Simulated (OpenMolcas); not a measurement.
**Si2H6O (SMILES [SiH3]O[SiH3]): a chain of runs**

Aim: a series of 13 runs (HF/ANO-R0, CASSCF(2,2)/ANO-R1, CASPT2(1,2)/ANO-R1, CASPT2[IPEA 0.1](2,2)/ANO-R1, MC-PDFT[ftrevPBE](2,2)/ANO-R1, CASPT2(2,2)/ANO-R1, CASPT2[IPEA 0](2,2)/ANO-R1, MRCI(2,2)/ANO-R1, and more) of H6OSi2. 

The calculation is run with OpenMolcas 26.06.

1 further run of the same task is left out (it didn't finish).

### 1 Starting point

Si2H6O has 9 atoms, charge 0, and is taken as a singlet. As SMILES, `[SiH3]O[SiH3]`. The shape is that of a PBE0-D4/def2-TZVP optimisation.

Bond lengths: Si1–O2 1.634 Å, O2–Si3 1.634 Å, Si1–H4 1.487 Å, Si1–H5 1.483 Å, Si1–H6 1.487 Å, Si3–H7 1.483 Å, Si3–H8 1.486 Å, Si3–H9 1.487 Å. Some angles: Si1–O2–Si3 147.2°, O2–Si1–H4 110.2°, O2–Si1–H5 108.3°, O2–Si1–H6 110.2°, O2–Si3–H7 108.3°, O2–Si3–H8 110.2°, O2–Si3–H9 110.2°, H4–Si1–H5 109.6°, H4–Si1–H6 109.0°, H5–Si1–H6 109.6°.

### 2 The energy at HF/ANO-R0 (sfX2C) (run 1)

The input, step1.input:

```
>>> EXPORT MOLCAS_PRINT=2
&gateway
basisset
Si.ANO-R0....
Si1 -0.710290 1.052660 -0.919520 angstrom
Si3 0.775570 -1.038810 0.881750 angstrom
End of Basis
basisset
O.ANO-R0....
O2 0.425550 0.090990 -0.245380 angstrom
End of Basis
basisset
H.ANO-R0....
H4 -1.787270 0.226580 -1.525660 angstrom
H5 -0.060640 1.872420 -1.970220 angstrom
H6 -1.306170 1.942760 0.111330 angstrom
H7 2.224270 -1.343130 0.800010 angstrom
H8 -0.009310 -2.275600 0.628780 angstrom
H9 0.448290 -0.527870 2.238910 angstrom
End of Basis
finite
rx2c
&seward
&scf
prorbitals=1 2
&localisation
occupied
freeze
pipek-mezey
&localisation
fileorb=$Project.LocOrb
virtual
pipek-mezey
```

Command:

```bash
export MOLCAS_MEM=1860
pymolcas step1.input > step1.log
```

The log of the run, shortened:

```text
--- Start Module: gateway ---
[...]
--- Stop Module: gateway /rc=_RC_ALL_IS_WELL_ ---
[...]
      Basis functions           29
[...]
       Convergence after  10 Iterations
[...]
::    Total SCF energy                               -656.7128221056
[...]
      Total spin, S                                     0.0000000000
[...]
      Total electronic charge=   42.000000
      Total            charge=   -0.000000
[...]
      Dipole Moment (debye):
      Origin of the operator (angstrom)=    0.1043    0.0223   -0.0602
                   X=  5.8924E-01               Y=  1.2934E-01               Z= -3.3596E-01           Total=  6.9051E-01
      Quadrupole Moment (debye*angstrom):
[...]
--- Start Module: localisation ---
[...]
--- Stop Module: localisation /rc=_RC_ALL_IS_WELL_ ---
--- Start Module: localisation ---
[...]
--- Stop Module: localisation /rc=_RC_ALL_IS_WELL_ ---
[...]
```

Run time: 4.8 s. Hardware: 1 thread of AMD EPYC 7R43 (Zen 3), shared host; peak memory 0.38 GiB.

### 3 The vertical excitations at CASSCF(2,2)/ANO-R1 (sfX2C, RICD fitting, 3 states averaged) (run 2)

The input, step2.input:

```
&GATEWAY
  BasisSet
  Si.ANO-R0....
  Si1 -0.710290 1.052660 -0.919520 angstrom
  Si3 0.775570 -1.038810 0.881750 angstrom
  End of Basis
  BasisSet
  O.ANO-R0....
  O2 0.425550 0.090990 -0.245380 angstrom
  End of Basis
  BasisSet
  H.ANO-R0....
  H4 -1.787270 0.226580 -1.525660 angstrom
  H5 -0.060640 1.872420 -1.970220 angstrom
  H6 -1.306170 1.942760 0.111330 angstrom
  H7 2.224270 -1.343130 0.800010 angstrom
  H8 -0.009310 -2.275600 0.628780 angstrom
  H9 0.448290 -0.527870 2.238910 angstrom
  End of Basis
  Finite
  RX2C

&SEWARD

&RASSCF
  FileOrb = $CurrDir/step1.LocOrb
  Alter = 2
  1 18 21
  1 22 25
  Spin = 1
  Nactel = 2 0 0
  Inactive = 20
  Ras2 = 2
  CIRoot = 3 3 1
  OrbListing = Nothing
>>> COPY $Project.RunFile RUNFIL1
>>> COPY $Project.RasOrb INPORB

&GATEWAY
  BasisSet
  Si.ANO-R1....
  Si1 -0.710290 1.052660 -0.919520 angstrom
  Si3 0.775570 -1.038810 0.881750 angstrom
  End of Basis
  BasisSet
  O.ANO-R1....
  O2 0.425550 0.090990 -0.245380 angstrom
  End of Basis
  BasisSet
  H.ANO-R1....
  H4 -1.787270 0.226580 -1.525660 angstrom
  H5 -0.060640 1.872420 -1.970220 angstrom
  H6 -1.306170 1.942760 0.111330 angstrom
  H7 2.224270 -1.343130 0.800010 angstrom
  H8 -0.009310 -2.275600 0.628780 angstrom
  H9 0.448290 -0.527870 2.238910 angstrom
  End of Basis
  RICD
  Finite
  RX2C

&SEWARD
>>> COPY $Project.RunFile RUNFIL2

&EXPBAS

&RASSCF
  FileOrb = $Project.ExpOrb
  Spin = 1
  Nactel = 2 0 0
  Inactive = 20
  Ras2 = 2
  CIRoot = 3 3 1
  OrbListing = Nothing
```

Command:

```bash
export MOLCAS_MEM=1860
pymolcas step2.input > step2.log
```

The log of the run, shortened:

```text
[...]
      Basis functions           29
[...]
      Number of active orbitals                  2
[...]
      Spin quantum number                      0.0
[...]
      Active orbitals                            2
[...]
      Number of CSFs                             3
[...]
      Number of root(s) required                 3
[...]
      Convergence after 53 iterations
[...]
      printout of CI-coefficients larger than  0.05 for root  1
      energy=    -656.698728
      conf/sym  11     Coeff  Weight
             1  20   0.99198 0.98403
             2  ud   0.12402 0.01538
[...]
      Natural orbitals and occupation numbers for root  1
      sym 1:   1.997968   0.002032
      Natural orbitals and occupation numbers for root  2
      sym 1:   1.000163   0.999837
      Natural orbitals and occupation numbers for root  3
      sym 1:   0.002032   1.997968
      ************************************************************************************************************************
      *                                                    Final results                                                     *
[...]
::    RASSCF root number  1 Total energy:   -656.69872753
::    RASSCF root number  2 Total energy:   -656.41957347
::    RASSCF root number  3 Total energy:   -656.05396876
[...]
      Basis functions           80
[...]
      Convergence after 35 iterations
[...]
      Natural orbitals and occupation numbers for root  1
      sym 1:   1.999835   0.000165
      Natural orbitals and occupation numbers for root  2
      sym 1:   1.000322   0.999678
      Natural orbitals and occupation numbers for root  3
      sym 1:   0.000165   1.999835
      ************************************************************************************************************************
      *                                                    Final results                                                     *
[...]
::    RASSCF root number  1 Total energy:   -657.59053436
::    RASSCF root number  2 Total energy:   -657.25176960
::    RASSCF root number  3 Total energy:   -656.84954699
[...]
      Total electronic charge=   42.000000
      Total            charge=   -0.000000
[...]
      Dipole Moment (debye):
      Origin of the operator (angstrom)=    0.1043    0.0223   -0.0602
                   X= -2.4016E+00               Y= -6.5720E-01               Z=  1.2182E+00           Total=  2.7719E+00
      Quadrupole Moment (debye*angstrom):
[...]
```

Wall time 22 s (1 thread of AMD EPYC 7R43 (Zen 3), shared host); peak memory 0.38 GiB.

The roots found:

```csv
excited state,energy (eV)
1,9.218
2,20.163
```

Runs 3 to 6 aren't shown in full; the table further down has their settings and results.

### 4 The excited states at CASPT2(2,2)/ANO-R1 (sfX2C, RICD fitting, ipea shift 0.25 Eh, pt2 variant MS, 3 states averaged) (run 7)

The input, step7.inp:

```
&GATEWAY
  BasisSet
  Si.ANO-R1....
  Si1 -0.710290 1.052660 -0.919520 angstrom
  Si3 0.775570 -1.038810 0.881750 angstrom
  End of Basis
  BasisSet
  O.ANO-R1....
  O2 0.425550 0.090990 -0.245380 angstrom
  End of Basis
  BasisSet
  H.ANO-R1....
  H4 -1.787270 0.226580 -1.525660 angstrom
  H5 -0.060640 1.872420 -1.970220 angstrom
  H6 -1.306170 1.942760 0.111330 angstrom
  H7 2.224270 -1.343130 0.800010 angstrom
  H8 -0.009310 -2.275600 0.628780 angstrom
  H9 0.448290 -0.527870 2.238910 angstrom
  End of Basis
  RICD
  Finite
  RX2C

&SEWARD

&RASSCF
  FileOrb
  $CurrDir/step2.RasOrb
  Spin
  1
  Nactel
  2 0 0
  Inactive
  20
  Ras2
  2
  CIRoot
  3 3 1
  OrbListing
  Nothing

&CASPT2
  Multistate
  all
  IPEA
  0.25

&RASSI
  NrOfJobIphs
  1 all
  IphNames
  JOBMIX
  EJob
```

Command:

```bash
export MOLCAS_MEM=1860
pymolcas step7.inp > step7.log
```

The log of the run, shortened:

```text
--- Start Module: gateway ---
[...]
--- Stop Module: gateway /rc=_RC_ALL_IS_WELL_ ---
[...]
      Basis functions           80
[...]
      Number of active orbitals                  2
[...]
      Spin quantum number                      0.0
[...]
      Active orbitals                            2
[...]
      Number of CSFs                             3
[...]
      Number of root(s) required                 3
[...]
      Convergence after  4 iterations
[...]
      printout of CI-coefficients larger than  0.05 for root  1
      energy=    -657.590533
      conf/sym  11     Coeff  Weight
             1  20   0.29172 0.08510
             2  ud   0.65274 0.42607
             3  02   0.69916 0.48883
[...]
      Natural orbitals and occupation numbers for root  1
      sym 1:   0.000165   1.999835
      Natural orbitals and occupation numbers for root  2
      sym 1:   1.000322   0.999678
      Natural orbitals and occupation numbers for root  3
      sym 1:   1.999835   0.000165
      ************************************************************************************************************************
      *                                                    Final results                                                     *
[...]
::    RASSCF root number  1 Total energy:   -657.59053285
::    RASSCF root number  2 Total energy:   -657.25177094
[...]
      Total electronic charge=   42.000000
      Total            charge=   -0.000000
[...]
      Dipole Moment (debye):
      Origin of the operator (angstrom)=    0.1043    0.0223   -0.0602
                   X= -2.4015E+00               Y= -6.5720E-01               Z=  1.2181E+00           Total=  2.7718E+00
      Quadrupole Moment (debye*angstrom):
[...]
--- Start Module: caspt2 ---
[...]
::    MS-CASPT2 Root  3     Total energy:   -657.45627989
[...]
--- Stop Module: caspt2 /rc=_RC_ALL_IS_WELL_ ---
[...]
--- Start Module: rassi ---
[...]
::    RASSI State    1     Total energy:    -658.06171027556070
::    RASSI State    2     Total energy:    -657.77156994154689
::    RASSI State    3     Total energy:    -657.45627989136779
[...]
  SPIN-FREE ENERGIES:
  (Shifted by EMIN (a.u.) =       -658.0617102756)
 SF State       Relative EMIN(au)   Rel lowest level(eV)    D:o, cm**(-1)
     1             0.0000000000        0.0000000000              0.0000
     2             0.2901403340        7.8951206944          63678.4429
     3             0.6054303842       16.4746000293         132876.6104
[...]
```

It took 11 s on 1 thread of AMD EPYC 7R43 (Zen 3), shared host; peak memory 0.084 GiB.

The roots found:

```csv
excited state,energy (eV),strength
1,7.895,0.0105
2,16.475,0.0000
```

Runs 8 to 12 aren't shown in full; the table further down has their settings and results.

### 5 A calculation of the kind “spin-orbit” at CASSCF(2,2)/ANO-R1 (sfX2C, RICD fitting, 3 states averaged, second multiplicity 3, second roots 1) (run 13)

The input, step13.inp:

```
&GATEWAY
BASISSET
Si.ANO-R1....
Si1 -0.710290 1.052660 -0.919520 angstrom
Si3 0.775570 -1.038810 0.881750 angstrom
End of Basis
BASISSET
O.ANO-R1....
O2 0.425550 0.090990 -0.245380 angstrom
End of Basis
BASISSET
H.ANO-R1....
H4 -1.787270 0.226580 -1.525660 angstrom
H5 -0.060640 1.872420 -1.970220 angstrom
H6 -1.306170 1.942760 0.111330 angstrom
H7 2.224270 -1.343130 0.800010 angstrom
H8 -0.009310 -2.275600 0.628780 angstrom
H9 0.448290 -0.527870 2.238910 angstrom
End of Basis
RICD
FINITE
RX2C
AMFI
ANGMOM
0.0 0.0 0.0
&SEWARD
&RASSCF
FILEORB
$CurrDir/step2.RasOrb
SPIN
1
NACTEL
2 0 0
INACTIVE
20
RAS2
2
CIROOT
3 3 1
ORBLISTING
Nothing
>>> COPY $Project.JobIph JOB001
&RASSCF
FILEORB
$CurrDir/step2.RasOrb
SPIN
3
NACTEL
2 0 0
INACTIVE
20
RAS2
2
ORBLISTING
Nothing
>>> COPY $Project.JobIph JOB002
&RASSI
NROFJOBIPHS
2 all
SPINORBIT
SOCOUPLING
10
```

Command:

```bash
export MOLCAS_MEM=1860
pymolcas step13.inp > step13.log
```

The log of the run, shortened:

```text
[...]
      Basis functions           80
[...]
      Number of active orbitals                  2
[...]
      Spin quantum number                      0.0
[...]
      Active orbitals                            2
[...]
      Number of CSFs                             3
[...]
      Number of root(s) required                 3
[...]
      Convergence after  4 iterations
[...]
      printout of CI-coefficients larger than  0.05 for root  1
      energy=    -657.590533
      conf/sym  11     Coeff  Weight
             1  20   0.29172 0.08510
             2  ud   0.65274 0.42607
             3  02   0.69916 0.48883
[...]
      Natural orbitals and occupation numbers for root  1
      sym 1:   0.000165   1.999835
      Natural orbitals and occupation numbers for root  2
      sym 1:   1.000322   0.999678
      Natural orbitals and occupation numbers for root  3
      sym 1:   1.999835   0.000165
      ************************************************************************************************************************
      *                                                    Final results                                                     *
[...]
::    RASSCF root number  1 Total energy:   -657.59053285
::    RASSCF root number  2 Total energy:   -657.25177094
[...]
      Convergence after 20 iterations
[...]
      Natural orbitals and occupation numbers for root  1
      sym 1:   1.000000   1.000000
      ************************************************************************************************************************
      *                                                    Final results                                                     *
[...]
      Total electronic charge=   42.000000
      Total            charge=   -0.000000
[...]
  SPIN-FREE ENERGIES:
  (Shifted by EMIN (a.u.) =       -657.5905328463)
 SF State       Relative EMIN(au)   Rel lowest level(eV)    D:o, cm**(-1)
     1             0.0000000000        0.0000000000              0.0000
     4             0.2876128387        7.8263440420          63123.7217
     2             0.3387619065        9.2181810830          74349.6445
     3             0.7409856740       20.1632473780         162627.5576
[...]
::    SO-RASSI State    3     Total energy:    -657.30292000760801
::    SO-RASSI State    4     Total energy:    -657.30292000226416
::    SO-RASSI State    5     Total energy:    -657.25177093976890
::    SO-RASSI State    6     Total energy:    -656.84954717213122
[...]
```

Run time: 16 s. Hardware: 1 thread of AMD EPYC 7R43 (Zen 3), shared host; peak memory 0.081 GiB.

The roots found:

```csv
excited state,energy (eV),strength,label
1,7.826,0.0000,triplet
2,9.218,0.0122,singlet
3,20.163,0.0000,singlet
```

### 6 Overview of the runs

```csv
run,level,swaps,integral approximation,partner,energy (Eh),dipole moment (D) of the reference,wall time
1,HF/ANO-R0 (sfX2C),–,none,base,-656.712822,0.69,4.8 s
2,"CASSCF(2,2)/ANO-R1 (sfX2C, RICD fitting, 3 states averaged)",2,RICD,base,-657.590534,0.33,22 s
3,"CASPT2(1,2)/ANO-R1 (sfX2C, RICD fitting, ipea shift 0.25 Eh, pt2 variant RMS, 2 states averaged, sigma2 shift 0.3)",0,RICD,cation,-657.653826,–,25 s
4,"CASSCF(2,2)/ANO-R1 (sfX2C, RICD fitting, 3 states averaged)",0,RICD,base,-657.590533,0.33,7.8 s
5,"CASPT2[IPEA 0.1](2,2)/ANO-R1 (sfX2C, RICD fitting, ipea shift 0.1 Eh, pt2 variant SS, 3 states averaged, sigma1 shift 0.2)",0,RICD,base,-658.062548,0.33,11 s
6,"MC-PDFT[ftrevPBE](2,2)/ANO-R1 (sfX2C, RICD fitting, 3 states averaged)",0,RICD,base,-659.173193,–,11 s
7,"CASPT2(2,2)/ANO-R1 (sfX2C, RICD fitting, ipea shift 0.25 Eh, pt2 variant MS, 3 states averaged)",0,RICD,base,-658.061710,0.33,11 s
8,"CASSCF(2,2)/ANO-R1 (sfX2C, RICD fitting, root 3, 3 states averaged)",0,RICD,base,-656.849547,–,14 s
9,"CASPT2[IPEA 0](2,2)/ANO-R1 (sfX2C, RICD fitting, ipea shift 0 Eh, pt2 variant XDW, 3 states averaged, weight exponent 50)",0,RICD,base,-658.063121,0.33,11 s
10,"MRCI(2,2)/ANO-R1 (sfX2C, 2 states averaged)",0,none,base,-657.986362,0.71,40 s
11,"SC-NEVPT2(2,2)/ANO-R1 (sfX2C, RICD fitting, pt2 variant QD-SC-NEVPT2, 3 states averaged)",0,RICD,base,-658.068635,0.33,9.3 s
12,"MC-PDFT[tPBE](2,2)/ANO-R1 (sfX2C, RICD fitting)",0,RICD,Si3–H7 1.85 Å,-658.738321,1.20,36 s
13,"CASSCF(2,2)/ANO-R1 (sfX2C, RICD fitting, 3 states averaged, second multiplicity 3, second roots 1)",0,RICD,base,-657.590533,–,16 s
```

### 7 Summary of results

```
                                                                     quantity          value
                  run 13, CASSCF(2,2)/ANO-R1: energy of the lowest of 4 roots  -657.59053 Eh
run 13, CASSCF(2,2)/ANO-R1: lowest excitation energy within this active space        7.83 eV
```

In words: In run 1 the basis is minimal, so the values are rough. All runs together took 3.6 min, the longest 40 s.
